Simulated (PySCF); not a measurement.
Compound: C₃H₂FNO.
Structure used (PBE0-D3(BJ)/def2-SVP), in Å, numbered top down from 1:
```
atom  x, y, z in Å
F1     1.6477   -0.3881    1.9656
C2     0.7673   -0.3635    0.9990
C3    -0.1168    0.7043    0.6968
C4    -0.7868    0.2047   -0.3767
O5    -0.3440   -1.0185   -0.6688
N6     0.6389   -1.3821    0.1991
H7    -0.2213    1.6620    1.1973
H8    -1.5789    0.5936   -1.0138
```

Method: EOM-IP-CCSD/aug-cc-pVDZ in PySCF, restricted Hartree–Fock reference, 6 core orbitals frozen, non-relativistic, gas phase, PBE0-D3(BJ)/def2-SVP geometry.

Hartree–Fock orbital energies give these Koopmans values (eV): HOMO 10.64, HOMO-1 11.77, HOMO-2 13.62, HOMO-3 15.79, HOMO-4 16.91, HOMO-5 18.36, HOMO-6 18.83, HOMO-7 19.48.

**Question.** What vertical ionisation energies does EOM-IP-CCSD give?

**Answer.** 
```
leading hole (HF orbital)  Koopmans (eV)  EOM-IP-CCSD (eV)  change (eV)  one-hole share
                     HOMO          10.64             10.52        -0.12            0.95
                   HOMO-1          11.77             10.93        -0.84            0.95
                   HOMO-2          13.62             11.70        -1.92            0.94
                   HOMO-3          15.79             14.00        -1.79            0.95
                   HOMO-4          16.91             14.99        -1.92            0.95
                   HOMO-5          18.36             15.85        -2.51            0.90
                   HOMO-6          18.83             16.93        -1.90            0.95
                   HOMO-7          19.48             17.15        -2.33            0.94
```

**Question.** Does the order of the lines follow the orbital energies?

**Answer.** Yes, no two lines change places. The corrections run from -2.51 to -0.12 eV, with a mean of -1.67 eV over the 8 lines; no line lies above its Koopmans value.

**Question.** At what kinetic energies would He I light (21.22 eV) eject these electrons?

**Answer.** 10.70 eV (HOMO), 10.29 eV (HOMO-1), 9.52 eV (HOMO-2), 7.22 eV (HOMO-3), 6.23 eV (HOMO-4), 5.37 eV (HOMO-5), 4.29 eV (HOMO-6), 4.07 eV (HOMO-7).

**Question.** What total energy has the lowest final state, and which wavelength reaches it?

**Answer.** E(CCSD) + ionisation energy = -344.45866 + 0.38677 = -344.07189 Eh, at the geometry of the initial state. The threshold wavelength is 1239.84 eV nm/10.52 eV = 117.9 nm.

One root was sought for each valence orbital with −ε under 21 eV, eight at most, so deeper holes and satellites are missing; no vibrational structure.

Cost: the PySCF run behind this (8 atoms in its input) took 9.1 min of wall time on one thread (processor not recorded).
